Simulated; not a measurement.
input.yaml

```yaml
crystal:
  lattice:
    - [3.7124530016, 0.0, 0.0]
    - [-1.8562265008, 3.2150786097, 0.0]
    - [0.0, 0.0, 12.3831454347]
  atoms:
    - { symbol: Pr, position: [1.0, 0.0, 0.0], spin: 2.405 }
    - { symbol: Pr, position: [1.0, 0.0, 0.5], spin: 2.405 }
    - { symbol: Pr, position: [0.3333333333, 0.6666666667, 0.75], spin: -2.616 }
    - { symbol: Pr, position: [0.6666666667, 0.3333333333, 0.25], spin: -2.616 }
hamiltonian:
  xc: r2scan
  pseudopotentials:
    kind: paw
    paw:
      Pr: "pseudopotentials/Pr.paw"
basis:
  ecutwfc: 500
  fft_grid_basis: typed
kpoints:
  mp_grid: { grid: [13, 13, 4], shift: [0, 0, 0] }
magnetization:
  spin_polarized: true
scf:
  occupations: { method: fermi_dirac, width: 0.05 }
output:
  stress: true
```

and its output:

```
band count auto-derived: 59 (N_el = 52.0; filled up to band 26; 38 by the electrons, moments and atoms)
Engine: dft, aarch64-unknown-linux-gnu
Pseudopotentials: kind: paw
Pseudopotential: Pr, paw, valence charge 13, recommended cutoff 500 eV (meta_gga) 
Functional definition: r2SCAN
  parameter k0 = 0.174
  parameter k1 = 0.065
  parameter a1 = 4.9479
  exchange = r2scan_x(k0 = k0, k1 = k1, a1 = a1)
  correlation = r2scan_c
Crystal: 4 atoms, lattice volume = 147.803 Å³
Basis set: ecut = 500 eV, 3789 PW (Γ), exchange–correlation on 120×120×384 points (64 copies of the dense FFT grid, shifted against one another)
Bands: 59, of which v1, the nominal top of the filled ones, is band 26 counted from 1 (25 counted from 0)
Symmetry: 24 space group operations
Space group: P63/mmc (ITA 194), of the structure as read, at distance tolerance 5.3e-5 Å
Magnetic group: BNS 194.263 (UNI 1493), of the structure as read, at distance tolerance 5.3e-5 Å
k-points: 63 of 676
Non-local potential: Pr, projectors of the file, l = 0: 3, l = 1: 2, l = 2: 2, l = 3: 3
PAW form: soft (Blöchl's): semilocal exchange-correlation on the pseudo side does not see the compensation charge
PAW frozen core: Pr, regenerated for the run's functional (the file was generated under x = pbe(κ = 0.804, μ = 0.2195149727645171), c = pbe(β = 0.06672455060314922))
PAW one-centre angular grid: Pr, 2702 points (default); XC on 160 Gauss nodes
Initial density: superposition of atomic densities (chi_scale 0.1, normalization cell)
Starting moments: Σ|m| = 10.042 μB on 4 of 4 sites
Initial wavefunctions: pseudopotential atomic-orbital guess
Functional: x = r2scan, c = r2scan; τ floored in thin density (d = 2e-4 eV/Å³)
iter 1 solved again at ethr=1.06e-3 eV; its pass at ethr=3.10e-3 eV (dr2=5.51e-1 eV) is discarded
SCF iter   1: F=—  HF=-27787.900088 eV  |F-HF|=—  |Δ(HF+E_count)|=         —  Δρ=3.13e-2 (↑3.13e-2 ↓3.12e-2)  dr2=5.76e-1  dr2_τ=9.34e-3  dr2_m=1.19e0  M=-0.281 μB ∫|m|=9.490 μB  β_m=0.84  ethr=1.06e-3  ⟨swp⟩=2.1  Hψ=31786  notcnv=0
Mixer restart at iter 1: flushing history
spin=Collinear: Kerker preconditioning applied to the charge; magnetization (m = ρ↑ − ρ↓) channel mixes plain (no charge-response kernel on spin).
...
SCF iter  32: F=—  HF=-27794.309176 eV  |F-HF|=—  |Δ(HF+E_count)|=   2.39e-3  Δρ=1.23e-3 (↑1.23e-3 ↓1.19e-3)  dr2=4.78e-3  dr2_τ=4.43e-5  dr2_m=1.46e-4  M=-0.474 μB ∫|m|=10.923 μB  β_m=1.00  ethr=2.91e-5  ⟨swp⟩=2.3  Hψ=12289  notcnv=0  defer=1798  κ⁻¹=1.0e0(r=1)
SCF iter  33: F=—  HF=-27794.310152 eV  |F-HF|=—  |Δ(HF+E_count)|=   9.76e-4  Δρ=7.48e-4 (↑7.48e-4 ↓6.38e-4)  dr2=1.41e-3  dr2_τ=1.40e-5  dr2_m=8.32e-5  M=-0.471 μB ∫|m|=10.894 μB  β_m=1.00  ethr=9.19e-6  ⟨swp⟩=2.2  Hψ=11939  notcnv=0  defer=1825  κ⁻¹=1.1e-1(r=2)
SCF iter  34: F=—  HF=-27794.311118 eV  |F-HF|=—  |Δ(HF+E_count)|=         —  Δρ=3.85e-4 (↑3.61e-4 ↓3.85e-4)  dr2=6.05e-4  dr2_τ=1.98e-6  dr2_m=1.31e-5  M=-0.472 μB ∫|m|=10.872 μB  ethr=2.71e-6  ⟨swp⟩=2.1  Hψ=11958  notcnv=0  defer=1824
Mixer restart at iter 34: flushing history
SCF iter  35: F=—  HF=-27794.344583 eV  |F-HF|=—  |Δ(HF+E_count)|=         —  Δρ=3.06e-5 (↑3.06e-5 ↓1.25e-5)  dr2=1.83e-6  dr2_τ=4.96e-9  dr2_m=2.15e-7  M=-0.400 μB ∫|m|=10.968 μB  β_m=1.00  ethr=2.88e-9  ⟨swp⟩=3.0  Hψ=17889  notcnv=0  defer=892
SCF iter  36: F=—  HF=-27794.344583 eV  |F-HF|=—  |Δ(HF+E_count)|=   4.61e-7  Δρ=1.40e-5 (↑9.86e-6 ↓1.40e-5)  dr2=4.30e-7  dr2_τ=2.93e-9  dr2_m=5.44e-8  M=-0.400 μB ∫|m|=10.967 μB  β_m=1.00  ethr=2.88e-9  ⟨swp⟩=2.2  Hψ=9671  notcnv=0  defer=894  κ⁻¹=1.0e0(r=1)
SCF iter  37: F=—  HF=-27794.344584 eV  |F-HF|=—  |Δ(HF+E_count)|=   4.51e-7  Δρ=9.16e-6 (↑9.16e-6 ↓7.44e-6)  dr2=2.82e-7  dr2_τ=1.49e-9  dr2_m=7.15e-9  M=-0.400 μB ∫|m|=10.967 μB  β_m=1.00  ethr=8.27e-10  ⟨swp⟩=2.2  Hψ=10160  notcnv=0  defer=895  κ⁻¹=5.9e-2(r=2)
SCF iter  38: F=—  HF=-27794.344584 eV  |F-HF|=—  |Δ(HF+E_count)|=   4.39e-7  Δρ=7.45e-6 (↑7.45e-6 ↓2.71e-6)  dr2=1.02e-7  dr2_τ=4.14e-10  dr2_m=2.05e-8  M=-0.399 μB ∫|m|=10.966 μB  β_m=1.00  ethr=5.42e-10  ⟨swp⟩=2.2  Hψ=10945  notcnv=0  defer=896  κ⁻¹=1.6e-2(r=3)
SCF iter  39: F=—  HF=-27794.344584 eV  |F-HF|=—  |Δ(HF+E_count)|=   1.20e-7  Δρ=4.25e-6 (↑4.25e-6 ↓1.66e-6)  dr2=4.36e-8  dr2_τ=1.14e-10  dr2_m=5.94e-9  M=-0.399 μB ∫|m|=10.966 μB  β_m=1.00  ethr=1.95e-10  ⟨swp⟩=2.2  Hψ=10997  notcnv=0  defer=903  κ⁻¹=1.4e-3(r=4)
SCF iter  40: F=—  HF=-27794.344584 eV  |F-HF|=—  |Δ(HF+E_count)|=   2.12e-8  Δρ=2.57e-6 (↑2.57e-6 ↓1.22e-6)  dr2=2.05e-8  dr2_τ=5.61e-11  dr2_m=1.67e-9  M=-0.399 μB ∫|m|=10.966 μB  β_m=1.00  ethr=8.38e-11  ⟨swp⟩=2.2  Hψ=9655  notcnv=0  defer=905  κ⁻¹=5.1e-4(r=5)
SCF iter  41: F=-27794.344584 eV  HF=-27794.344584 eV  |F-HF|=7.60e-8  |Δ(HF+E_count)|=   2.21e-8  Δρ=5.27e-6 (↑5.27e-6 ↓3.35e-6)  dr2=8.49e-8  dr2_τ=7.60e-11  dr2_m=1.23e-8  M=-0.399 μB ∫|m|=10.966 μB  ethr=3.95e-11  ⟨swp⟩=2.6  Hψ=21658  notcnv=0
SCF 1 converged in 41 iterations: F = -27794.344584 eV  dr2 = 8.49e-8
Symmetry: 4 space group operations
k-points: 147 of 676 (time reversal used)
Initial density: read from a saved state, or passed on in memory by an earlier SCF of this step, an earlier step, the calling program or the single point that the run made first
Starting moments: Σ|m| = 10.042 μB on 4 of 4 sites; this step starts from the density that it was given
Initial wavefunctions: those read from a saved state, or passed on in memory by an earlier step or the calling program
iter 1 solved again at ethr=1.63e-10 eV; its pass at ethr=1.92e-6 eV (dr2=8.49e-8 eV) is discarded
SCF iter   1: F=—  HF=-27794.344584 eV  |F-HF|=—  |Δ(HF+E_count)|=         —  Δρ=5.28e-6 (↑5.28e-6 ↓3.35e-6)  dr2=8.48e-8  dr2_τ=7.57e-11  dr2_m=1.23e-8  M=-0.399 μB ∫|m|=10.966 μB  ethr=1.63e-10  ⟨swp⟩=1.0  Hψ=70341  notcnv=0
spin=Collinear: Kerker preconditioning applied to the charge; magnetization (m = ρ↑ − ρ↓) channel mixes plain (no charge-response kernel on spin).
SCF iter   2: F=—  HF=-27794.367608 eV  |F-HF|=—  |Δ(HF+E_count)|=   2.30e-2  Δρ=1.72e-3 (↑1.72e-3 ↓9.50e-4)  dr2=4.75e-3  dr2_τ=4.04e-5  dr2_m=1.35e-3  M=-0.448 μB ∫|m|=11.046 μB  ethr=1.92e-6  ⟨swp⟩=1.1  Hψ=68741  notcnv=0
SCF iter   3: F=—  HF=-27794.384856 eV  |F-HF|=—  |Δ(HF+E_count)|=   1.72e-2  Δρ=7.38e-4 (↑7.38e-4 ↓4.08e-4)  dr2=2.69e-3  dr2_τ=1.28e-5  dr2_m=2.36e-4  M=-0.468 μB ∫|m|=11.097 μB  ethr=1.92e-6  ⟨swp⟩=1.1  Hψ=50339  notcnv=0
SCF iter   4: F=—  HF=-27794.394498 eV  |F-HF|=—  |Δ(HF+E_count)|=   9.64e-3  Δρ=4.91e-4 (↑4.44e-4 ↓4.91e-4)  dr2=8.50e-4  dr2_τ=2.76e-6  dr2_m=1.45e-4  M=-0.434 μB ∫|m|=11.136 μB  ethr=1.92e-6  ⟨swp⟩=1.0  Hψ=51420  notcnv=0
```

The calculation hadn't finished when its time ran out.

The f occupation was not exhaustively searched.
